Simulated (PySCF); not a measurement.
Gas-phase reaction: 2 C₃H₆ (cyclic) + 2 H₂O = CH₃COOH + 4 CH₃

Energies from PySCF, thermal terms from the rigid-rotor harmonic-oscillator model, ideal gas at 1 bar. Table values come from the NASA 1993 polynomials. † marks an energy on the PBE0/def2-TZVP geometry and frequencies; other levels use their own. MP2 and CCSD(T) freeze the core. 6-31G* has spherical d functions here. Open shells (unrestricted): CH₃ (multiplicity 2); the rest are closed-shell singlets. B3LYP is the form with VWN-RPA correlation. MP2 isn't extrapolated to the basis-set limit. CCSD(T) isn't extrapolated to the basis-set limit.

Levels: a) MP2/def2-TZVPP†; b) CCSD(T)/def2-SVP†; c) PBE/def2-SVP; d) BLYP/def2-TZVP†; e) B3LYP/6-31G*.

Task: Order the levels by the distance of their ΔH°(298 K) from the table for this reaction, closest first.

Result: a (+23 kJ), c (-46 kJ), b (-69 kJ), d (-106 kJ), e (-128 kJ)

The table gives 532 kJ. The order holds for this reaction alone, and for the 1993 entries, some of which have been revised since.
